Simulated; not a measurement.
Input (PBE0/def2-SVP):

Input:
```yaml
crystal:
  periodic: [false, false, false]
  atoms:
    - {symbol: Li, position_ang: [-0.00000000, -0.00000000, -1.17116215]}
    - {symbol: F, position_ang: [0.00000000, 0.00000000, 0.39038738]}
basis:
  gaussian:
    orbitals: def2-SVP
hamiltonian:
  xc: {name: PBE0}
```

Output:

```
Functional definition: PBE0
integrals: 0.00 GiB planned
255 factors; integrals over basis functions are off by at most 4.0e-4 eV
mean field: 0.05 GiB planned
mean field evaluation 1: about -2913.9054 eV, gradient 4.6e1 eV
mean field evaluation 2: about -2895.0270 eV, gradient 1.1e2 eV
mean field evaluation 4: about -2917.3773 eV, gradient 8.3e-1 eV
mean field evaluation 8: about -2917.3757 eV, gradient 1.7e-2 eV
mean field -2917.37567506 eV, -107.2115785902 hartree, gradient 6.6e-6 eV, S^2 0.000000; 0 other end points of the search recorded, 0 dependent functions left out
reference -2917.37573695 eV, -107.2115808647 hartree; 6, 6 occupied and 17, 17 virtual orbitals, 255 factors
Total energy: -2917.37573695 eV, -107.2115808647 hartree
```
